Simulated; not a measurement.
Species: C2H3O, charge 0, doublet. C2H3O (SMILES [C](C)=O, doublet).
B3LYP-D3(BJ)/def2-TZVP minimum from the program:
```
C
H 1 1.0907
H 1 1.0907 2 107.26
H 1 1.0931 2 110.55 3 120.60
C 1 1.5066 2 108.57 3 -117.14
O 5 1.1781 1 128.79 2 -121.85
```
Charge 0, spin multiplicity 2.

Total energies in hartree. Radicals and triplets start from unrestricted determinants; spin-orbit coupling is neglected. Correlated methods leave the cores frozen. No relativity. For partners of very few electrons the exact lower level stands in for a higher one.

```csv
species,HF/cc-pVTZ,CCSD(T)/cc-pVTZ,HF/cc-pVQZ,CCSD(T)/cc-pVQZ,CCSD(T)/cc-pVDZ,CCSDT(Q)/cc-pVDZ
"1: C2H3O (SMILES C[C]=O, doublet)",-152.35621,-152.93577,-152.36765,-152.98170,-152.78454,-152.78679
2: C (triplet),-37.69157,-37.78076,-37.69331,-37.78654,-37.76038,-37.76071
3: H (doublet),-0.49981,-0.49981,-0.49995,-0.49995,-0.49928,-0.49928
4: O (triplet),-74.81176,-74.97396,-74.81729,-74.99357,-74.90995,-74.91013
```

### Question
Work out the enthalpy of formation at 298 K (by atomisation, with harmonic B3LYP-D3(BJ) thermal terms and the atoms' measured values of the G2/97 table; no spin-orbit terms) in kcal/mol: take Hartree-Fock from cc-pVQZ, extrapolate the CCSD(T) correlation energy as X^-3 (X = 3, 4), and add CCSDT(Q) - CCSD(T) in cc-pVDZ. The further terms named in the bracket sum to +0.92325 hartree. 1 hartree = 627.51 kcal/mol.

### Answer

Species 1: correlation (64·(-0.61405) - 27·(-0.57956))/37 = -0.63922; step -0.00225; E1 = -152.36765 + (-0.63922) + (-0.00225) = -153.00912
Species 2: correlation (64·(-0.09323) - 27·(-0.08919))/37 = -0.09618; step -0.00033; E2 = -37.69331 + (-0.09618) + (-0.00033) = -37.78982
Species 3: correlation (64·(0.00000) - 27·(0.00000))/37 = 0.00000; step +0.00000; E3 = -0.49995 + (0.00000) + (+0.00000) = -0.49995
Species 4: correlation (64·(-0.17628) - 27·(-0.16220))/37 = -0.18655; step -0.00018; E4 = -74.81729 + (-0.18655) + (-0.00018) = -75.00402
+1·E1 -2·E2 -3·E3 -1·E4 +0.92325 = -0.00236 hartree = -1.5 kcal/mol. Measured: -2.3 kcal/mol, -9.7 kJ/mol (Active Thermochemical Tables 1.112 (ions: stationary electron), as tabulated in the package chemicals); atomic spin-orbit terms, which the calculations lack, would raise the computed values. The composite differs from it by +0.8 kcal/mol; core, relativistic and spin-orbit terms are not in it.
